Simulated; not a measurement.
**Reading a saddle point**

A first-order saddle point of C2H4F2, singlet, PBE0-D4/def2-TZVP, with one imaginary mode of 1317i cm⁻¹:

```xyz
8
angstrom
C -0.2902 -1.1862 0.1250
F -1.5059 -0.9301 0.5789
F -0.3614 -1.3951 -1.1792
H 0.5872 -0.5599 0.5302
C 0.3778 0.8088 0.0320
H 1.3234 0.9132 -0.4967
H 0.3510 1.3093 0.9982
H -0.4819 1.0401 -0.5884
```

Computed with an electronic-structure code (basis: def2-TZVPP and def2-QZVPP); correlated methods freeze the cores. Extrapolation: Hartree–Fock as exp(−7.88 √X), correlation as X^−2.97.

**Question.** Which contacts change along the imaginary mode, and what lies on either side? (A judgement: the text doesn't fix the answer.)

**Answer.** The calculation gives: The step is CF₂ + CH₄ → C₂H₄F₂ (CC(F)F), with the molecules in contact on both sides. Shortening one way: C1–H4, C1–C5; lengthening the same way: H4–C5.
```csv
pair,one side (Å),saddle (Å),other side (Å)
C1–H4,2.96,1.15,1.10
C1–C5,3.62,2.11,1.50
H4–C5,1.09,1.47,2.19
```

**Question.** Which side is lower, and how far does the saddle lie above each? (To be estimated.)

**Answer.** Computed: The side with C1–H4, C1–C5 short is lower by 2.587 eV; the saddle lies 4.154 eV above it and 1.567 eV above the other (CCSD(T) at an estimated basis limit (MP2 extrapolated from triple and quadruple zeta, plus CCSD(T) − MP2 in triple zeta); electronic energies).

The T1 diagnostic stays at or below 0.016. The restricted Hartree–Fock reference is unstable towards an unrestricted one at one or more of these structures. The start structure is not quite a true minimum (one mode of 42i cm⁻¹).

For scale, one of the runs: CCSD(T)/def2-TZVPP, 180 basis functions, launched by `dft run in.yaml --threads 2 --pin off --events-out ev --progress --plain --max-ram 4352MiB`. The run took 71 s on 2 CPU threads (shared host), with 1.9 GiB of host memory at its peak.
